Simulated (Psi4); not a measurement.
# C3H3NS (thiazole): HF/3-21G

Aim: the energy change on altering one bond length of C3H3NS (thiazole) at HF/3-21G, from 2 runs. 

The calculation is run with Psi4 1.11.

## (1) Starting point

C3H3NS has 8 atoms, charge 0, and is taken as a singlet. As SMILES, `c1cscn1`. The coordinates come from a PBE0-D4/def2-TZVP relaxation.

Bond lengths: C1–C2 1.361 Å, C2–S3 1.704 Å, S3–C4 1.716 Å, C1–N5 1.363 Å, C4–N5 1.296 Å, C1–H6 1.082 Å, C2–H7 1.079 Å, C4–H8 1.082 Å. Some angles: C1–C2–S3 109.5°, C2–C1–N5 115.8°, C2–S3–C4 89.4°, S3–C4–N5 115.0°, C1–N5–C4 110.4°, C1–C2–H7 128.7°, S3–C2–H7 121.8°, C2–C1–H6 124.8°, N5–C1–H6 119.4°, S3–C4–H8 121.0°.

## (2) Energy and gradient at HF/3-21G

Input file job.in:

```
memory 1600 mb

molecule {
  0 1
  C     -0.315900     0.794600     0.466600
  C      0.996500     0.480400     0.288700
  S      1.117900    -0.982000    -0.578300
  C     -0.594400    -1.067400    -0.640100
  N     -1.212700    -0.085900    -0.061700
  H     -0.675700     1.673200     0.985500
  H      1.870300     1.021500     0.615600
  H     -1.093800    -1.891400    -1.132100
  symmetry c1
}

set {
  basis         3-21G
  puream        true
  e_convergence 1e-09
  d_convergence 1e-08
  scf_type      pk
}

energy_value, wavefunction = gradient("hf", return_wfn=True)
oeprop(wavefunction, "LOWDIN_CHARGES", "QUADRUPOLE", "WIBERG_LOWDIN_INDICES", title="HF")
print_variables()
```

On the command line:

```
psi4 job.in job.out -n 1
```

job.out:

```text
[...]
  Running in c1 symmetry.
[...]
  Nuclear repulsion =  206.486931293216486
[...]
  Multiplicity = 1
[...]
  Nalpha       = 22
  Nbeta        = 22
[...]
    Number of basis functions: 55
[...]
   @RHF iter   1:  -564.29905117850831   -1.11177e-01   5.37924e-03 DIIS/ADIIS
[...]
   @RHF iter  14:  -564.35795548906367   -2.16005e-12   3.95465e-09 DIIS
[...]
    Orbital Energies [Eh]
    ---------------------
    Doubly Occupied:
       1A    -91.356685     2A    -15.511094     3A    -11.262098
       4A    -11.226091     5A    -11.223296     6A     -8.960233
       7A     -6.634765     8A     -6.633502     9A     -6.630116
      10A     -1.319963    11A     -1.095053    12A     -1.019321
      13A     -0.810773    14A     -0.782272    15A     -0.711478
      16A     -0.602670    17A     -0.576865    18A     -0.576646
      19A     -0.508471    20A     -0.425741    21A     -0.398965
      22A     -0.356775
[...]
  @RHF Final Energy:  -564.35795548906367
   => Energetics <=
    Nuclear Repulsion Energy =            206.4869312932164860
    One-Electron Energy =               -1184.4440286848848700
    Two-Electron Energy =                 413.5991419026047424
    Total Energy =                       -564.3579554890636700
[...]
  -Total Gradient:
     Atom            X                  Y                   Z
    ------   -----------------  -----------------  -----------------
       1       -0.024564150804    -0.031250396824    -0.018689157398
       2        0.011299697215    -0.041922158127    -0.024813556478
       3       -0.040792139565     0.035342122617     0.020704331167
       4        0.051547527613     0.011105047040     0.006905425339
       5        0.000323130144     0.023454787940     0.013922587730
       6       -0.004467365290     0.010174771560     0.005999054603
       7        0.011559990574     0.003810423362     0.002346986092
       8       -0.004906689896    -0.010714597566    -0.006375671056
[...]
 Multipole Moments:
 ------------------------------------------------------------------------------------
     Multipole            Electronic (a.u.)      Nuclear  (a.u.)        Total (a.u.)
 ------------------------------------------------------------------------------------
 L = 1.  Multiply by 2.5417464519 to convert [e a0] to [Debye]
 Dipole X            :          1.1460807           -0.5362918            0.6097890
 Dipole Y            :         -1.6749744            1.7049247            0.0299503
 Dipole Z            :         -0.9865875            1.0084070            0.0218196
 Magnitude           :                                                    0.6109138
 L = 2.  Multiply by 1.3450342976 to convert [e a0^2] to [Debye ang]
 Quadrupole XX       :       -178.9619521          149.4113433          -29.5506088
 Quadrupole XY       :         22.1156809          -19.8993577            2.2163232
[...]
```

It took 3.6 s on 1 thread of Intel Xeon at 2.70GHz, shared host; peak memory 0.2 GiB.

## (3) The distorted shape: a single-point energy at HF/3-21G

Input file job.inp:

```
memory 1600 MB

molecule geom {
  0 1
  C     -0.25703299     0.67149528     0.39150212
  C      2.22304358     0.07774333     0.05531984
  S      2.45245633    -2.68579215    -1.58307271
  C     -0.78332171    -2.84717476    -1.69985778
  N     -1.95173938    -0.99240857    -0.60684019
  H     -1.27688794     3.16188975     1.86232510
  H      3.87428627     1.10027414     0.67307131
  H     -1.72705094    -4.40430909    -2.62960304
  units bohr
  symmetry c1
}

set puream true
set e_convergence 1e-09
set d_convergence 1e-08
set scf_type pk

e_tot, wfn = energy("hf/3-21G", return_wfn=True)
oeprop(wfn, "MAYER_INDICES", "DIPOLE", "WIBERG_LOWDIN_INDICES")
```

On the command line:

```
psi4 -i job.inp -o job.out -n 1
```

job.out:

```text
[...]
  Running in c1 symmetry.
[...]
  Nuclear repulsion =  204.444067911327579
[...]
  Multiplicity = 1
[...]
  Nalpha       = 22
  Nbeta        = 22
[...]
    Number of basis functions: 55
[...]
   @RHF iter   1:  -564.20530629739176   -2.70888e-01   5.31270e-03 ADIIS/DIIS
[...]
   @RHF iter  14:  -564.26406394810397   -1.81899e-12   7.39852e-09 DIIS
[...]
    Orbital Energies [Eh]
    ---------------------
    Doubly Occupied:
       1A    -91.361627     2A    -15.519679     3A    -11.269124
       4A    -11.268728     5A    -11.231548     6A     -8.965414
       7A     -6.639895     8A     -6.638667     9A     -6.635203
      10A     -1.327890    11A     -1.101112    12A     -1.014570
      13A     -0.814928    14A     -0.763918    15A     -0.694316
      16A     -0.582348    17A     -0.581723    18A     -0.555163
      19A     -0.464015    20A     -0.422567    21A     -0.404123
      22A     -0.360786
[...]
  @RHF Final Energy:  -564.26406394810397
   => Energetics <=
    Nuclear Repulsion Energy =            204.4440679113275792
    One-Electron Energy =               -1180.1815730584705761
    Two-Electron Energy =                 411.4734411990390868
    Total Energy =                       -564.2640639481039670
[...]
 Multipole Moments:
 ------------------------------------------------------------------------------------
     Multipole            Electronic (a.u.)      Nuclear  (a.u.)        Total (a.u.)
 ------------------------------------------------------------------------------------
 L = 1.  Multiply by 2.5417464519 to convert [e a0] to [Debye]
 Dipole X            :          1.3422894           -0.6988789            0.6434104
 Dipole Y            :         -2.1749601            2.1019474           -0.0730127
 Dipole Z            :         -1.2819448            1.2428878           -0.0390570
 Magnitude           :                                                    0.6487166
[...]
```

Run time: 3.3 s. Hardware: 1 thread of Intel Xeon at 2.70GHz, shared host; peak memory 0.2 GiB.

## (4) What came out

At HF/3-21G:

| quantity | value |
| --- | --- |
| first shape: total energy | -564.35796 Eh |
| first shape: dipole moment | 1.55 D |
| first shape: HOMO energy | -9.71 eV |
| first shape: LUMO energy | 3.11 eV |
| first shape: HOMO–LUMO gap | 12.82 eV |
| first shape: largest force on an atom | 2.973 eV/Å |
| distorted shape: total energy | -564.26406 Eh |
| distorted shape: dipole moment | 1.65 D |
| distorted shape: HOMO energy | -9.82 eV |
| distorted shape: LUMO energy | 3.01 eV |
| distorted shape: HOMO–LUMO gap | 12.83 eV |
| energy change with the C1–H6 bond stretched from 1.082 to 1.623 Å | 2.555 eV |

With the C1–H6 bond stretched from 1.082 to 1.623 Å the energy rises by 2.55 eV (59 kcal/mol). The first shape isn't relaxed at this level, so the change isn't measured from a minimum. The largest force (first shape) is 2.97 eV/Å: the shape isn't a stationary point for this species at this level.
